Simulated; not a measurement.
An input:

```yaml
crystal:
  lattice:
    - [3.5222800764, 0.0, 0.0]
    - [-1.7611400383, 3.0503840254, 0.0]
    - [0.0, 0.0, 11.5037667297]
  atoms:
    - { symbol: Cm, position: [0.0, 0.0, 0.0], spin: 7.0 }
    - { symbol: Cm, position: [0.0, 0.0, 0.5], spin: 7.0 }
    - { symbol: Cm, position: [0.3333333333, 0.6666666667, 0.25], spin: 7.0 }
    - { symbol: Cm, position: [0.6666666667, 0.3333333333, 0.75], spin: 7.0 }
hamiltonian:
  xc: pbesol
  pseudopotentials:
    kind: paw
    paw:
      Cm: "pseudopotentials/Cm.paw"
basis:
  ecutwfc: 420
  fft_grid_basis: typed
kpoints:
  mp_grid: { grid: [10, 10, 3], shift: [0, 0, 0] }
magnetization:
  spin_polarized: true
scf:
  occupations: { method: fermi_dirac, width: 0.05 }
relax:
  max_steps: 60
  f_tol: 0.01
  cell: { fix: [volume] }
```

and its output:

```
Warning: the record states the generating functional pbe (its physics header spells it `PBE`), which answers neither for hamiltonian.xc's functional nor for the pbesol family's — results may be inconsistent (PPs are generated against a specific XC)
Engine: dft, x86_64-unknown-linux-gnu
Pseudopotentials: kind: paw
Pseudopotential: Cm, paw, valence charge 18, recommended cutoff 420 eV (normal) 
Functional definition: PBEsol
  exchange = pbesol_x
  correlation = pbesol_c
Crystal: 4 atoms, lattice volume = 123.600 Å³
Basis set: ecut = 420 eV, 2385 PW (Γ), exchange–correlation on 48×48×160 points (8 copies of the dense FFT grid, shifted against one another)
Bands: 60, of which v1, the nominal top of the filled ones, is band 36 counted from 1 (35 counted from 0)
Symmetry: 24 space group operations
Space group: P63/mmc (ITA 194), of the structure as read, at distance tolerance 5.0e-5 Å
Magnetic group: BNS 194.263 (UNI 1493), of the structure as read, at distance tolerance 5.0e-5 Å
k-points: 28 of 300
Non-local potential: Cm, projectors of the file, l = 0: 3, l = 1: 2, l = 2: 2, l = 3: 3
PAW form: soft (Blöchl's): semilocal exchange-correlation on the pseudo side does not see the compensation charge
PAW frozen core: Cm, regenerated for the run's functional, and the local potential with it (the file was generated under x = pbe(κ = 0.804, μ = 0.2195149727645171), c = pbe(β = 0.06672455060314922))
PAW one-centre angular grid: Cm, 590 points (default); XC on 64 Gauss nodes
Initial density: superposition of atomic densities (chi_scale 0.1, normalization cell)
Starting moments: Σ|m| = 28 μB on 4 of 4 sites
Initial wavefunctions: pseudopotential atomic-orbital guess
Functional: x = pbesol(κ = 0.804, μ = 0.12345679012345678), c = pbesol(β = 0.046)
iter 1 solved again at ethr=7.62e-4 eV; its pass at ethr=3.10e-3 eV (dr2=5.48e-1 eV) is discarded
SCF iter   1: F=—  HF=-63974.897646 eV  |F-HF|=—  |Δ(HF+E_count)|=         —  Δρ=1.56e-2 (↑1.56e-2 ↓6.63e-3)  dr2=5.50e-1  dr2_m=5.37e-2  M=27.939 μB ∫|m|=27.939 μB  β_m=0.30  ethr=7.62e-4  ⟨swp⟩=1.1  Hψ=13911  notcnv=0
Mixer restart at iter 1: flushing history
spin=Collinear: Kerker preconditioning applied to the charge; magnetization (m = ρ↑ − ρ↓) channel mixes plain (no charge-response kernel on spin).
SCF iter   2: F=—  HF=-63974.807716 eV  |F-HF|=—  |Δ(HF+E_count)|=   8.99e-2  Δρ=9.66e-3 (↑9.66e-3 ↓5.21e-3)  dr2=2.70e-1  dr2_m=1.84e-2  M=27.982 μB ∫|m|=27.982 μB  β_m=0.59  ethr=7.62e-4  ⟨swp⟩=1.9  Hψ=4407  notcnv=0
SCF iter   3: F=—  HF=-63974.697993 eV  |F-HF|=—  |Δ(HF+E_count)|=   1.10e-1  Δρ=1.48e-3 (↑1.46e-3 ↓1.48e-3)  dr2=1.37e-2  dr2_m=2.69e-4  M=28.036 μB ∫|m|=28.036 μB  β_m=0.68  ethr=3.74e-4  ⟨swp⟩=2.4  Hψ=6088  notcnv=0  defer=3
SCF iter   4: F=—  HF=-63974.702834 eV  |F-HF|=—  |Δ(HF+E_count)|=   4.84e-3  Δρ=1.27e-3 (↑1.16e-3 ↓1.27e-3)  dr2=4.53e-3  dr2_m=5.93e-5  M=28.005 μB ∫|m|=28.005 μB  β_m=0.84  ethr=1.90e-5  ⟨swp⟩=2.5  Hψ=6452  notcnv=0  defer=76
...
WARN: an SCF from antiferromagnetic starting moments (-7.00, -7.00, 7.00, 7.00 Bohr magnetons, atom by atom) was not made, by what the run has read of turns of its moments that order reads lower: the deck asks for what bars it, or types moments that do (magnetization.spin_polarized, in the input reference, names some of the keys), or the run goes by scf.lower_state_search: light, the default, which as a rule tries one only behind a close that has lost an order of both signs, or on which an open d or half-filled 4f shell of a PAW file has lost a moment that was set nearer to Hund's than to what is left; or, under a Hubbard U, one that names an f shell that the input leaves bare beside given moments, or a larger moment for a shell of low spin that is given one. standard, with a start from the atoms, tries one behind each close (in a relaxation, ahead of its steps or at their end). To set out from that order, type those moments (crystal.atoms[].spin; where shells were raised to Hund's moment, beside crystal.symmetry.detect: false) under scf.lower_state_search: light. The bands of the close that named these starting moments, or of the one ahead of a search that led to it (under cold or Methfessel-Paxton smearing those of the Gaussian ahead of it) read a cost of -169.00 meV for the turn to them, carried on from a small turn
SCF converged after 5 iterations
Magnetization: 27.8961 μB (49.9481 up, 22.0519 down)
Absolute magnetization: 27.8961 μB (∫|ρ↑−ρ↓|, with the PAW one-centre terms)
Spin contamination: 0.1323 ħ² per cell (⟨S²⟩ above its minimum at these occupations)
Per-site moments (μB) at R_I (Å): [(6.7931144349062915, 1.4480260023538207), (6.793114434906295, 1.448026002353821), (6.809042817411281, 1.4480260023538214), (6.809042817411279, 1.4480260023538207)]
Free energy (F): -63974.720643 eV
Harris-Foulkes:  -63974.720643 eV  (|F-HF|=4.37e-11)
Internal energy: -63974.649896 eV  (E = F + TS)
E sigma→0 (E₀):  -63974.685270 eV
Entropy (-TS):   -0.070748 eV (-17.687 meV/atom)
Fermi energy:    15.039017 eV
--- Per-component energies (eV) ---
  E_band       = 100.729257
  E_kinetic    = 1427.977170
  E_local      = -7081.364124  (includes V_loc(G=0)·N_el)
  E_nonlocal   = 3142.344065
  E_hartree    = 2648.711305
  E_xc         = -696.998502
  E_vxc        = -764.453820  (∫ρ·V_xc dr)
  E_paw        = -54828.213394  (= ΣΔE_a)
  E_vpaw       = -1921.196178  (= ΣTr[D̂ρ^β])
  E_aug_tail   = 0.000006  (compensation charges beyond the density's cutoff)
  E_ewald      = -8588.112976
  E_core_change = 1.006554  (= ΣΔE_core)
  E_smearing   = -0.070748  (= −TS)
  E_closure    = 0.000000  (closes the sum)
  Σ components = -63974.720643   (vs F -63974.720643, Δ=0.00e0)
--- Forces (eV/Å), atoms counted from 1 ---
  atom   1  Cm    -0.00000000     0.00000000    -0.00000000
  atom   2  Cm    -0.00000000     0.00000000     0.00000000
  atom   3  Cm     0.00000000     0.00000000     0.00000000
  atom   4  Cm    -0.00000000    -0.00000000    -0.00000000
  max |Σ_I F_I| component: 9.25e-18 eV/Å
--- Stress (GPa, compression-positive) ---
       -3.622464       0.000000       0.000000
        0.000000      -3.622464       0.000000
        0.000000       0.000000      -3.621020
  P = ⅓ Tr σ = -3.6220 GPa (-36.220 kbar)
--- Relaxed structure (3 steps of the walk, 3 accepted, 1 SCFs on fresh bases) ---
  F+E_penalty+E_count = -63974.72064342 eV   max|allowed force component| = 1.850e-17 eV/Å   (the final SCF, on the basis selected at the relaxed cell)
  cell:  # Å, volume = 123.6000 Å³
    - [3.5343269111381606, 5.7932566789939515e-11, 0.0]
    - [-1.7671634556192513, 3.060816890295667, 0.0]
    - [0.0, 0.0, 11.425478672687081]
  atoms:
    - { symbol: Cm, position: [5.435473883912876e-34, 2.195007502751558e-34, -2.7756672940406647e-49] }
    - { symbol: Cm, position: [5.443481944694745e-34, 1.9319354424842076e-34, 0.5000000000000001] }
    - { symbol: Cm, position: [0.3333333333333333, 0.6666666666666666, 0.25000000000000006] }
    - { symbol: Cm, position: [0.6666666666666669, 0.33333333333333326, 0.75] }
```

Open f shells have many self-consistent states, so the state found may not be the lowest.

Cost: the PBEsol relaxation behind this (4 atoms in its input) needed 24 s of wall time on 4 threads (processor not recorded). The program was a development build.
